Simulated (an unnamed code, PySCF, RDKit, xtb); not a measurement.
# CS2F−: from the formula to a structure, part 2 of 2

Only the formula CS2F− is given (charge -1). Aim: find the structure of lowest free energy at 298.15 K, then its properties.

xtb, the unnamed code and PySCF; isolated molecules. Earlier steps stand in the parts before.

## (13) Density, orbitals and dipole (PBE0/def2-TZVPD)

The input, input.yaml:

```yaml
basis:
  gaussian:
    orbitals: def2-TZVPD
crystal:
  periodic: [false, false, false]
  atoms:
    - symbol: C
      position_ang: [-1.151156, -1.726977, -2.434754]
    - symbol: F
      position_ang: [-0.385147, -0.864360, -3.184854]
    - symbol: S
      position_ang: [-0.728086, -1.784904, -0.821443]
    - symbol: S
      position_ang: [-2.331528, -2.521825, -3.306554]
total_charge: -1
hamiltonian:
  xc: pbe0
output: {forces: true, orbitals: {seedname: orbitals}}
```

Run with:

```sh
$ dft run input.yaml --threads 1 --pin off --max-ram 2610MiB --events-out events.jsonl --progress --plain --runs-dir runs
```

Standard output, cut to the lines that bear on the results:

```text
Warning: RAYON_NUM_THREADS=1 ignored (pool sized by the plan → 1); use --threads N
Functional definition: PBE0
  name "PBE0"
[...]
1001 factors; their error is unknown
[...]
mean field -25417.29974293 eV, -934.0685370883 hartree, gradient 3.5e-5 eV, S^2 0.000000; 0 other end points of the search recorded, 0 dependent functions left out
[...]
reference -25417.29978268 eV, -934.0685385490 hartree; 24, 24 occupied and 145, 145 virtual orbitals, 1001 factors
Total energy: -25417.29978268 eV, -934.0685385490 hartree
Atom 0 at    -1.151156    -1.726977    -2.434754 Å, force    -0.118682    -0.133495     0.115954 eV/Å
Atom 1 at    -0.385147    -0.864360    -3.184854 Å, force    -0.008848    -0.010130     0.009190 eV/Å
Atom 2 at    -0.728086    -1.784904    -0.821443 Å, force    -0.064267     0.013053    -0.261320 eV/Å
Atom 3 at    -2.331528    -2.521825    -3.306554 Å, force     0.191798     0.130572     0.136176 eV/Å
Dipole moment:     0.105312     0.118590    -0.103109 e Å
```

Run time: 7.5 s. Hardware: 1 thread of AMD EPYC 7R43 (Zen 3), shared host.

## (14) Frequencies after a tight-binding relaxation (GFN2-xTB)

The input, start.xyz:

```xyz
4
c115a
C     -1.151156    -1.726977    -2.434754
F     -0.385147    -0.864360    -3.184854
S     -0.728086    -1.784904    -0.821443
S     -2.331528    -2.521825    -3.306554
```

Run with:

```sh
$ xtb start.xyz --gfn 2 --ohess tight --chrg -1
```

Standard output, cut to the lines that bear on the results:

```text
* xtb version 6.7.1
[...]
          :  # basis functions                  28          :
[...]
          :  # electrons                        24          :
[...]
          :  Hamiltonian                  GFN2-xTB          :
[...]
          :  net charge                         -1          :
          :  unpaired electrons                  0          :
[...]
   *** convergence criteria satisfied after 11 iterations ***
[...]
   *** GEOMETRY OPTIMIZATION CONVERGED AFTER 7 ITERATIONS ***
[...]
   *** convergence criteria satisfied after 3 iterations ***
[...]
         ::                     SUMMARY                     ::
         :::::::::::::::::::::::::::::::::::::::::::::::::::::
         :: total energy             -13.611861007673 Eh    ::
         :: gradient norm              0.000141815522 Eh/a0 ::
         :: HOMO-LUMO gap              2.115546017952 eV    ::
         ::.................................................::
         :: SCC energy               -13.665867261829 Eh    ::
         :: -> isotropic ES            0.119005703901 Eh    ::
         :: -> anisotropic ES         -0.003846459008 Eh    ::
         :: -> anisotropic XC         -0.000105454349 Eh    ::
         :: -> dispersion             -0.003020749144 Eh    ::
         :: repulsion energy           0.054006254156 Eh    ::
         :: add. restraining           0.000000000000 Eh    ::
         :: total charge              -1.000000000000 e     ::
         :::::::::::::::::::::::::::::::::::::::::::::::::::::
[...]
        12        2.0000           -0.1913114              -5.2058 (HOMO)
        13                         -0.1135665              -3.0903 (LUMO)
[...]
     #   Z          covCN         q      C6AA      α(0)
     1   6 C        2.734     0.307    21.793     7.643
     2   9 F        0.859    -0.259    11.856     4.068
     3  16 S        1.159    -0.524   162.770    21.572
     4  16 S        1.159    -0.524   162.770    21.572
[...]
molecular dipole:
                 x           y           z       tot (Debye)
 q only:        2.562       3.698       4.223
   full:        2.699       3.853       4.088      15.842
molecular quadrupole (traceless):
[...]
          | TOTAL ENERGY              -13.611861007673 Eh   |
          | TOTAL ENTHALPY            -13.598123129276 Eh   |
          | TOTAL FREE ENERGY         -13.630398116460 Eh   |
          | GRADIENT NORM               0.000141788026 Eh/α |
[...]
```

## (15) Electronic excitations (TD-B3LYP/def2-SVPD)

An in-house driver calls PySCF's response routines at TD-B3LYP/def2-SVPD; it has no typed input.

Standard output:

```text
coarse grid: 5424 points
cycle   1  E = -933.9335710563  dE =  3.604e-01  |g| = 5.479e-01  |ddm| = 2.530e+00
cycle   2  E = -933.8195901297  dE =  1.140e-01  |g| = 9.350e-01  |ddm| = 1.414e+00
cycle   3  E = -934.0029412961  dE = -1.834e-01  |g| = 1.499e-01  |ddm| = 8.448e-01
cycle   4  E = -934.0094141789  dE = -6.473e-03  |g| = 3.777e-02  |ddm| = 1.901e-01
cycle   5  E = -934.0096535337  dE = -2.394e-04  |g| = 2.276e-02  |ddm| = 5.171e-02
cycle   6  E = -934.0097559111  dE = -1.024e-04  |g| = 1.811e-03  |ddm| = 2.125e-02
cycle   7  E = -934.0097568036  dE = -8.925e-07  |g| = 4.506e-04  |ddm| = 3.178e-03
final grid: 46304 points
cycle   8  E = -934.0992492365  dE = -5.367e-06  |g| = 3.741e-03  |ddm| = 1.753e-02
cycle   9  E = -934.0992439190  dE =  5.318e-06  |g| = 6.604e-03  |ddm| = 6.515e-03
cycle  10  E = -934.0992517102  dE = -7.791e-06  |g| = 3.718e-04  |ddm| = 4.257e-03
cycle  11  E = -934.0992517385  dE = -2.829e-08  |g| = 2.112e-04  |ddm| = 5.885e-04
cycle  12  E = -934.0992517498  dE = -1.130e-08  |g| = 4.334e-05  |ddm| = 2.213e-04
cycle  13  E = -934.0992517503  dE = -5.107e-10  |g| = 5.701e-06  |ddm| = 6.488e-05
converged SCF energy = -934.0992517503

Static polarisability (au): isotropic 76.867, principal 52.771 65.931 111.899

Singlet excitations
state   eV       nm        f      main configurations
  1   2.8332    437.6   0.00000   H->L 1.00
  2   3.9688    312.4   0.00022   H-2->L 1.00
  3   4.2365    292.7   0.23872   H-1->L 0.90
  4   4.6962    264.0   0.07766   H->L+2 0.96
  5   4.7096    263.3   0.02779   H->L+1 0.98
  6   5.0308    246.5   0.01861   H->L+3 0.90
  7   5.1909    238.8   0.00000   H-1->L+2 0.99
  8   5.2275    237.2   0.03410   H-1->L+1 0.99

Triplet excitations (Tamm-Dancoff, eV): 2.5837 2.8465 3.7239
```

The roots found:

```csv
excited state,energy (eV),strength
1,2.833,0.0000
2,3.969,0.0002
3,4.237,0.2387
4,4.696,0.0777
5,4.710,0.0278
6,5.031,0.0186
7,5.191,0.0000
8,5.228,0.0341
```

## (16) NMR shieldings (GIAO PBE0/pcSseg-1)

An in-house driver calls PySCF's response routines at GIAO PBE0/pcSseg-1; it has no typed input.

Standard output:

```text
coarse grid: 5424 points
cycle   1  E = -933.8203287681  dE =  3.919e-01  |g| = 5.793e-01  |ddm| = 2.162e+00
cycle   2  E = -933.7134807289  dE =  1.068e-01  |g| = 9.513e-01  |ddm| = 1.087e+00
cycle   3  E = -933.8925150358  dE = -1.790e-01  |g| = 1.284e-01  |ddm| = 6.937e-01
cycle   4  E = -933.8963474382  dE = -3.832e-03  |g| = 4.717e-02  |ddm| = 1.791e-01
cycle   5  E = -933.8968063834  dE = -4.589e-04  |g| = 2.019e-02  |ddm| = 5.398e-02
cycle   6  E = -933.8968763230  dE = -6.994e-05  |g| = 1.064e-03  |ddm| = 1.625e-02
cycle   7  E = -933.8968765636  dE = -2.407e-07  |g| = 2.915e-04  |ddm| = 1.575e-03
final grid: 46304 points
cycle   8  E = -933.9318124436  dE = -9.384e-06  |g| = 7.726e-03  |ddm| = 1.631e-02
cycle   9  E = -933.9317823707  dE =  3.007e-05  |g| = 1.337e-02  |ddm| = 1.662e-02
cycle  10  E = -933.9318255533  dE = -4.318e-05  |g| = 1.346e-03  |ddm| = 1.182e-02
cycle  11  E = -933.9318259780  dE = -4.247e-07  |g| = 2.408e-04  |ddm| = 1.554e-03
cycle  12  E = -933.9318259860  dE = -7.994e-09  |g| = 1.013e-04  |ddm| = 2.198e-04
cycle  13  E = -933.9318259876  dE = -1.622e-09  |g| = 7.604e-06  |ddm| = 6.246e-05
cycle  14  E = -933.9318259876  dE = -1.819e-11  |g| = 1.979e-06  |ddm| = 1.366e-05
converged SCF energy = -933.9318259876

GIAO shielding tensors (ppm)
atom      isotropic    diamagn.    paramagn.     s11        s22        s33       span
  0 C      -54.559     249.717    -304.276   -258.125     18.193     76.254    334.379
  1 F       38.145     479.403    -441.259   -207.554    138.933    183.054    390.609
  2 S      212.601    1058.151    -845.550   -141.784    383.511    396.076    537.860
  3 S      212.563    1054.986    -842.423   -141.804    383.441    396.052    537.856
```

Isotropic shieldings, averaged over atoms that the bond graph makes equivalent (absolute, not shifts):

| atoms | shielding (ppm) |
| --- | --- |
| C1 | -54.6 |
| F2 | 38.1 |
| S3, S4 | 212.6 |

## (17) One electron fewer at the same geometry (PBE0/def2-TZVPD)

The input, input.yaml:

```yaml
crystal:
  periodic: [false, false, false]
  atoms:
    - {symbol: C, position_ang: [-1.151156, -1.726977, -2.434754]}
    - {symbol: F, position_ang: [-0.385147, -0.864360, -3.184854]}
    - {symbol: S, position_ang: [-0.728086, -1.784904, -0.821443]}
    - {symbol: S, position_ang: [-2.331528, -2.521825, -3.306554]}
basis:
  gaussian:
    orbitals: def2-TZVPD
magnetization:
  spin_polarized: true
  initial_magnetization: 1
hamiltonian:
  xc: pbe0
```

Run with:

```sh
$ dft run input.yaml --threads 1 --pin off --max-ram 2610MiB --events-out events.jsonl --progress --plain --runs-dir runs
```

Standard output:

```text
Warning: RAYON_NUM_THREADS=1 ignored (pool sized by the plan → 1); use --threads N
[... 2 set-up lines as earlier in the session ...]
  parameter a = 0.25
  parameter kappa = 0.804
  parameter beta = 0.06672455060314922
  exchange = (1 - a)*pbe_x(kappa = kappa, mu = beta*pi^2/3) + a*exact_x
  correlation = pbe_c(beta = beta)
1001 factors; their error is unknown
mean field evaluation 1: about -25412.7440 eV, gradient 1.7e1 eV
mean field evaluation 2: about -25410.6316 eV, gradient 2.9e1 eV
mean field evaluation 4: about -25413.9202 eV, gradient 7.3e-1 eV
mean field evaluation 8: about -25413.9227 eV, gradient 8.2e-2 eV
mean field evaluation 16: about -25413.9901 eV, gradient 4.5e-4 eV
mean field evaluation 32: about -25413.9901 eV, gradient 8.4e-6 eV
mean field -25413.99010780 eV, -933.9469102406 hartree, gradient 8.4e-6 eV, S^2 0.759915; 4 other end points of the search recorded, 0 dependent functions left out
reference -25413.99015418 eV, -933.9469119449 hartree; 24, 23 occupied and 145, 146 virtual orbitals, 1001 factors
Total energy: -25413.99015418 eV, -933.9469119449 hartree
```

It took 36 s on 1 thread of AMD EPYC 7R43 (Zen 3), shared host; peak memory 0.63 GiB.

Difference from the parent: 3.31 eV.

## (18) The triplet at the same geometry (PBE0/def2-TZVPD)

The input, input.yaml:

```yaml
crystal:
  periodic: [false, false, false]
  atoms:
    - symbol: C
      position_ang: [-1.151156, -1.726977, -2.434754]
    - symbol: F
      position_ang: [-0.385147, -0.864360, -3.184854]
    - symbol: S
      position_ang: [-0.728086, -1.784904, -0.821443]
    - symbol: S
      position_ang: [-2.331528, -2.521825, -3.306554]
basis:
  gaussian: {orbitals: def2-TZVPD}
hamiltonian: {xc: pbe0}
total_charge: -1
magnetization: {spin_polarized: true, initial_magnetization: 2}
```

Run with:

```sh
$ dft run input.yaml --threads 1 --pin off --max-ram 2610MiB --events-out events.jsonl --progress --plain --runs-dir runs
```

Standard output, cut to the lines that bear on the results:

```text
Warning: RAYON_NUM_THREADS=1 ignored (pool sized by the plan → 1); use --threads N
[... 7 set-up lines as earlier in the session ...]
1001 factors; their error is unknown
mean field evaluation 1: about -25412.2608 eV, gradient 2.4e1 eV
mean field evaluation 2: about -25409.3978 eV, gradient 4.1e1 eV
mean field evaluation 4: about -25414.6226 eV, gradient 2.6e0 eV
mean field evaluation 8: about -25414.6579 eV, gradient 8.0e-2 eV
mean field evaluation 16: about -25414.7258 eV, gradient 3.6e-4 eV
mean field evaluation 32: about -25414.7258 eV, gradient 9.8e-6 eV
mean field -25414.72583284 eV, -933.9739476370 hartree, gradient 9.8e-6 eV, S^2 2.014847; 4 other end points of the search recorded, 0 dependent functions left out
reference -25414.72586988 eV, -933.9739489981 hartree; 25, 23 occupied and 144, 146 virtual orbitals, 1001 factors
Total energy: -25414.72586988 eV, -933.9739489981 hartree
```

Run time: 38 s. Hardware: 1 thread of AMD EPYC 7R43 (Zen 3), shared host; peak memory 0.64 GiB.

It lies 2.57 eV above the singlet.

## (19) Stability of the closed-shell solution (PBE0/def2-SVP)

The input, run.py:

```python
# FC(=S)[S-]
from pyscf import gto, dft

mol = gto.M(
    atom='''
C       -1.151156      -1.726977      -2.434754
F       -0.385147      -0.864360      -3.184854
S       -0.728086      -1.784904      -0.821443
S       -2.331528      -2.521825      -3.306554
''',
    verbose=3,
    max_memory=1860,
    basis='def2-svp',
    charge=-1,
)

mf = dft.RKS(mol, xc='pbe0')
mf = mf.density_fit(auxbasis='def2-universal-jkfit')
mf.grids.level = 3
mf.max_cycle = 100
mf.kernel()
if not mf.converged:
    mf = mf.newton().run(mf.mo_coeff, mf.mo_occ)

energy = mf.e_tot
print('Final energy', energy)
mo_i, mo_e, stable_i, stable_e = mf.stability(internal=True, external=True, return_status=True)
print('stable: internal', stable_i, 'external', stable_e)
```

Run with:

```sh
$ OMP_NUM_THREADS=1 python run.py
```

Standard output:

```text
converged SCF energy = -933.610916041946
Final energy -933.6109160419464
<class 'pyscf.df.df_jk.DFRKS'> wavefunction is stable in the internal stability analysis
<class 'pyscf.df.df_jk.DFRKS'> wavefunction is stable in the real -> complex stability analysis
<class 'pyscf.df.df_jk.DFRKS'> wavefunction is stable in the RHF/RKS -> UHF/UKS stability analysis
stable: internal True external True
```

## (20) What came out

What follows sums up all 2 parts.

| quantity | value |
| --- | --- |
| lowest structure found | FC(=S)[S-], singlet, C2v |
| next finalist | FC#S[S-], singlet, 45.0 kcal/mol higher in G |
| share at equilibrium, among the finalists | 100.0 % |
| funnel | 13 starts, 7 minima at GFN2-xTB, 7 screening runs, 3 relaxed, 3 ranked |
| harmonic wavenumbers, lowest and highest (PBE0-D3(BJ)/def2-SVPD) | 333 and 1147 cm⁻¹ |
| rotational constants, same geometry | 0.27, 0.1132, 0.07976 cm⁻¹ |
| HOMO energy (PBE0/def2-TZVPD) | -1.30 eV |
| LUMO energy (PBE0/def2-TZVPD) | 3.17 eV |
| HOMO–LUMO gap (to an unbound level, set by the basis) (PBE0/def2-TZVPD) | 4.47 eV |
| lowest excitation (TD-B3LYP/def2-SVPD) | 2.83 eV (f = 0.000) |
| strongest of the states computed, same level | 4.24 eV (f = 0.239) |
| lowest triplet excitation, same level, Tamm-Dancoff | 2.58 eV |
| vertical detachment energy | 3.31 eV |
| vertical triplet less singlet | +2.57 eV |

`FC(=S)[S-]` comes out lowest. Among the finalists first place is clear (45.0 kcal/mol); structures outside the list aren't covered. r2SCAN-D4/def2-SVPD, PBE0-D3(BJ)/def2-SVPD, HF/def2-SVPD and MP2/def2-SVPD already put its bonding pattern lowest among the structures in one piece. A large T1 diagnostic among the finalists warns that one reference determinant may not suffice. It concerns: the finalist FC#S[S-] (singlet). In an anion, excitations above the detachment energy lie in the continuum and hang on the basis, so they needn't be bound states. The search is not exhaustive (a finite list of starts, one conformer a finalist), so a lower isomer can't be ruled out.
